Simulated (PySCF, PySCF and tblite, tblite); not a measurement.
# C₅H₉N: a scan of pyramidal angle, part 4 of 4

PySCF and tblite. Atoms count from 0. Earlier steps stand in the parts before.

## Step 18: Couplings, coordinate held at -28.5: B3LYP/pcJ-1+6-31G*

Job settings and geometry (Å):

```
{"job": {"kind": "j", "xc": "B3LYP", "basis": {"default": "6-31G*", "H": "pcJ-1", "N": "pcJ-1"}, "nuclei": ["H", "N"], "every": 2, "pop": false}, "charge": 0, "multiplicity": 1}
C      2.127827    -0.064502     0.241508
C      0.821389    -0.009201     0.064140
C     -0.201784    -0.961818     0.626065
C     -1.512190    -0.517442    -0.057865
N     -1.321932     0.872305    -0.403530
C      0.074917     1.038803    -0.738749
H      2.788732     0.668386    -0.189378
H      2.590548    -0.844905     0.821910
H      0.048842    -2.001178     0.419032
H     -0.269727    -0.837998     1.709638
H     -1.652444    -1.083965    -0.986076
H     -2.391064    -0.656129     0.570232
H     -1.718975     1.554227     0.223271
H      0.207896     0.830560    -1.809778
H      0.427642     2.051637    -0.542811
```

Output:

```text
coarse grid: 12072 points
cycle   1  E = -250.6517977339  dE =  7.415e-01  |g| = 4.605e-01  |ddm| = 3.249e+00
cycle   2  E = -250.6409336887  dE =  1.086e-02  |g| = 5.213e-01  |ddm| = 9.982e-01
cycle   3  E = -250.7080962800  dE = -6.716e-02  |g| = 6.082e-02  |ddm| = 5.302e-01
cycle   4  E = -250.7086589480  dE = -5.627e-04  |g| = 2.819e-02  |ddm| = 6.579e-02
cycle   5  E = -250.7088252200  dE = -1.663e-04  |g| = 6.415e-03  |ddm| = 2.937e-02
cycle   6  E = -250.7088329989  dE = -7.779e-06  |g| = 2.202e-03  |ddm| = 7.981e-03
final grid: 115384 points
cycle   7  E = -250.6760639062  dE = -3.826e-05  |g| = 8.393e-03  |ddm| = 2.673e-02
cycle   8  E = -250.6760376034  dE =  2.630e-05  |g| = 1.315e-02  |ddm| = 2.103e-02
cycle   9  E = -250.6760814921  dE = -4.389e-05  |g| = 1.993e-03  |ddm| = 1.332e-02
cycle  10  E = -250.6760825077  dE = -1.016e-06  |g| = 2.565e-04  |ddm| = 1.762e-03
cycle  11  E = -250.6760825224  dE = -1.462e-08  |g| = 8.322e-05  |ddm| = 2.585e-04
cycle  12  E = -250.6760825237  dE = -1.354e-09  |g| = 2.913e-05  |ddm| = 9.041e-05
cycle  13  E = -250.6760825239  dE = -1.807e-10  |g| = 3.737e-06  |ddm| = 2.880e-05
converged SCF energy = -250.6760825239

Indirect spin-spin couplings (Hz)
  i      j    bonds     total        FC       PSO       DSO        SD
  4 N    8 H    3     -2.076    -2.201    -0.076     0.187     0.014
  4 N    9 H    3      0.199     0.114     0.008     0.076     0.000
  4 N   10 H    2     -4.834    -4.859    -0.056     0.033     0.047
  4 N   11 H    2     -0.052     0.010    -0.125     0.072    -0.009
  4 N   12 H    1    -82.647   -79.045    -2.868    -0.401    -0.333
  4 N   13 H    2     -5.565    -5.583    -0.067     0.033     0.052
  4 N   14 H    2      0.106     0.177    -0.136     0.071    -0.006
  6 H    7 H    2     -0.874    -0.232     2.828    -3.470         -
  6 H    8 H    4     -3.080    -2.443     0.988    -1.625         -
  6 H    9 H    4     -4.557    -3.948     0.974    -1.584         -
  6 H   10 H    5     -0.316     0.054     0.755    -1.125         -
  6 H   11 H    5      0.242     0.682     0.997    -1.437         -
  6 H   12 H    5     -0.283     0.004     0.825    -1.111         -
  6 H   13 H    4     -3.226    -3.158    -0.055    -0.012         -
  6 H   14 H    4     -1.779    -1.947    -0.590     0.758         -
  7 H    8 H    4     -2.146    -2.257    -0.447     0.558         -
  7 H    9 H    4     -3.553    -3.514    -0.146     0.108         -
  7 H   10 H    5     -0.174     0.146     0.657    -0.977         -
  7 H   12 H    5     -0.381    -0.003     0.965    -1.342         -
  7 H   13 H    4     -4.189    -3.596     0.971    -1.564         -
  7 H   14 H    4     -2.740    -2.111     0.981    -1.610         -
  8 H    9 H    2    -17.975   -17.690     1.878    -2.163         -
  8 H   10 H    3      7.342     7.220    -0.186     0.309         -
  8 H   11 H    3      0.464     0.923     0.916    -1.375         -
  8 H   12 H    4     -0.886    -0.375     1.790    -2.301         -
  8 H   13 H    4     -2.791    -2.475     0.623    -0.939         -
  8 H   14 H    4     -2.784    -2.140     1.419    -2.063         -
  9 H   10 H    3     10.642    11.480     1.700    -2.538         -
  9 H   11 H    3      9.495     9.417    -0.111     0.189         -
  9 H   12 H    4     -0.262    -0.141     0.217    -0.338         -
  9 H   13 H    4     -4.393    -3.783     1.474    -2.084         -
  9 H   14 H    4     -1.576    -1.198     0.782    -1.160         -
 10 H   11 H    2    -12.751   -12.223     1.679    -2.207         -
 10 H   12 H    3     11.322    11.725     2.939    -3.341         -
 10 H   14 H    4     -1.155    -0.616     1.536    -2.074         -
 11 H   12 H    3      8.002     7.940     0.183    -0.121         -
 11 H   13 H    4     -1.190    -0.660     1.515    -2.045         -
 11 H   14 H    4      0.819     1.257     1.514    -1.952         -
 12 H   13 H    3     10.389    10.754     2.838    -3.203         -
 12 H   14 H    3      8.898     8.809     0.106    -0.018         -
 13 H   14 H    2    -17.716   -17.290     1.637    -2.063         -
```

Wall time 23 s (1 thread of Intel Xeon Platinum 8488C, shared host); peak memory 0.83 GiB.

Key values: HOMO -5.78 eV, LUMO 0.47 eV; dipole 0.98 D.

## Step 19: The scan in numbers

Job settings and geometry (Å):

```
{"job": {"smiles": "C=C1CCNC1", "charge": 0, "mult": 1, "motion": "pyramidal angle", "what": "nitrogen in a ring", "atoms": [4], "drives": [{"terms": [["t", [12, 3, 5, 4], 0.3333333333333333], ["t", [3, 5, 12, 4], 0.3333333333333333], ["t", [5, 12, 3, 4], 0.3333333333333333]], "values": [-1.3, -1, -0.7, -0.35, 0, 0.35, 0.7, 1, 1.3], "scaled": true}], "study": "scan", "seed": 507, "jobs": [{"kind": "nmr", "xc": "PBE", "basis": "pcSseg-1", "every": 1}, {"kind": "j", "xc": "B3LYP", "basis": {"default": "6-31G*", "H": "pcJ-1", "N": "pcJ-1"}, "nuclei": ["H", "N"], "every": 2}], "xc": "PBE", "basis": "pcSseg-1", "kind": "scan"}, "charge": 0, "multiplicity": 1}
C      2.112229    -0.051708     0.255173
C      0.807398    -0.004394     0.065230
C     -0.222515    -0.946001     0.631797
C     -1.512395    -0.513327    -0.090106
N     -1.348376     0.898933    -0.407879
C      0.061834     1.022621    -0.760975
H      2.774041     0.675000    -0.184401
H      2.571379    -0.820756     0.853153
H      0.029996    -1.990492     0.455335
H     -0.314318    -0.796441     1.711033
H     -1.606812    -1.054519    -1.036838
H     -2.414991    -0.677880     0.497171
H     -1.532397     1.451832     0.425343
H      0.166062     0.775709    -1.825012
H      0.424451     2.039412    -0.610936
```

Output:

```text
coordinate    xTB      DFT (kcal/mol)
    44.70    4.870    3.152
    37.20    1.189    0.399
    27.70    1.435    0.756
    14.60    4.202    3.116
     0.30    6.141    4.843
   -14.20    5.432    4.627
   -28.50    1.893    2.179
   -38.20    0.000    0.000
   -45.60    2.295    1.359
```

Shieldings (ppm) of atoms that vary much, hydrogens weighed ten times:

| coordinate (°) | DFT energy (kcal/mol) | N4 | H12 | H10 | H13 | H14 |
| --- | --- | --- | --- | --- | --- | --- |
| 44.7 | 3.15 | 197.9 | 30.42 | 28.71 | 27.88 | 27.63 |
| 37.2 | 0.40 | 201.2 | 31.01 | 28.55 | 27.76 | 27.57 |
| 27.7 | 0.76 | 211.9 | 31.41 | 28.31 | 27.55 | 27.39 |
| 14.6 | 3.12 | 226.9 | 31.79 | 27.98 | 27.30 | 27.18 |
| 0.3 | 4.84 | 236.0 | 31.87 | 27.80 | 27.18 | 27.11 |
| -14.2 | 4.63 | 235.4 | 31.45 | 27.83 | 27.21 | 27.20 |
| -28.5 | 2.18 | 213.7 | 30.42 | 28.33 | 27.67 | 27.80 |
| -38.2 | 0.00 | 194.4 | 30.60 | 28.65 | 27.96 | 27.93 |
| -45.6 | 1.36 | 182.3 | 30.93 | 28.87 | 28.12 | 27.97 |

Couplings (Hz) that vary most:

| coordinate (°) | N4–H12 | H10–H12 | H12–H13 | H12–H14 | H11–H12 | N4–H14 |
| --- | --- | --- | --- | --- | --- | --- |
| 44.7 | -54.2 | 7.3 | 9.6 | 0.2 | 0.2 | -6.9 |
| 27.7 | -79.1 | 2.8 | 4.9 | -0.4 | 0.2 | -5.8 |
| 0.3 | -103.4 | -1.9 | -1.7 | 1.1 | 2.8 | -1.3 |
| -28.5 | -82.6 | 11.3 | 10.4 | 8.9 | 8.0 | 0.1 |
| -45.6 | -52.9 | 14.7 | 14.4 | 6.3 | 4.8 | -2.1 |

## Step 20: Summary of results

This closing draws on all 4 parts.

| quantity | value |
| --- | --- |
| energy range along the scan | DFT 4.84, xTB 6.14 kcal/mol |
| range of σ(N4) | 182.3 to 236.0 ppm |

In words: The coupling N4–H12 swings from -103.4 to -52.9 Hz along the coordinate. The DFT energy changes by 4.84 kcal/mol over the points computed, against kT of 0.59 kcal/mol at 298 K.
